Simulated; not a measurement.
Input (RPA@PBE/cc-pVTZ):

Input:
```yaml
crystal:
  periodic: [false, false, false]
  atoms:
    - {symbol: C, position_ang: [0.66635149, -0.08229039, 0.02948477]}
    - {symbol: C, position_ang: [-0.57464739, 0.07096549, -0.02542704]}
    - {symbol: H, position_ang: [1.73846136, -0.21468951, 0.07692356]}
    - {symbol: H, position_ang: [-1.02215701, 1.01799782, -0.36525859]}
    - {symbol: H, position_ang: [-1.26652897, -0.73535889, 0.26398866]}
basis:
  gaussian:
    orbitals: cc-pVTZ
hamiltonian:
  xc: pbe
total_charge: 1
magnetization: {spin_polarized: false}
correlation: {method: rpa, electrons: outside_noble_gas}
```

Output:

```
WARN dft: RAYON_NUM_THREADS=1 ignored (pool sized by the plan → 1); use --threads N
Functional definition: PBE
integrals: 0.05 GiB planned
571 factors; integrals over basis functions are off by at most 1.2e-3 eV
mean field: 0.26 GiB planned
mean field evaluation 1: about -2098.8546 eV, gradient 6.8e1 eV
mean field evaluation 2: about -2098.8527 eV, gradient 6.8e1 eV
mean field evaluation 4: about -2106.6135 eV, gradient 2.9e1 eV
mean field evaluation 8: about -2108.9075 eV, gradient 8.0e-1 eV
mean field evaluation 16: about -2108.9095 eV, gradient 3.8e-6 eV
mean field -2108.90946346 eV, -77.5009933120 hartree, gradient 3.8e-6 eV, S^2 0.000000; 0 other end points of the search recorded, 0 dependent functions left out
2 core orbitals not correlated
reference -2097.75867193 eV, -77.0912092815 hartree; 5, 5 occupied and 95, 95 virtual orbitals, 571 factors
Total energy: -2111.42290785 eV, -77.5933606898 hartree
```
